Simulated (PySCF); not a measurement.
The group X on formyl-X is varied. All species are isolated molecules in the gas phase. One relaxed conformer stands for each flexible species; it need not be the lowest. Strings in code marks are SMILES.

The four lowest singlet excitations (Tamm–Dancoff). All values below come from PySCF with B3LYP-D3(BJ)/def2-TZVP. B3LYP has the VWN-RPA correlation part, as in Gaussian. Excitations are Tamm–Dancoff values on a coarser integration grid. The basis has no diffuse functions, so Rydberg states are missing or too high.

```
state  energy (eV)  wavelength (nm)  oscillator strength
-----  -----------  ---------------  -------------------
S1            3.83              323                0.000
S2            4.60              269                0.000
S3            5.75              216                0.185
S4            6.94              179                0.001
```

### Question
Identify which member gives these states.
A) `CC=O`
B) `NC=O`
C) `CC#CC=O`
D) `CC(C)C=O` (C–C–C–O torsion 119°)

### Answer
C, `CC#CC=O`
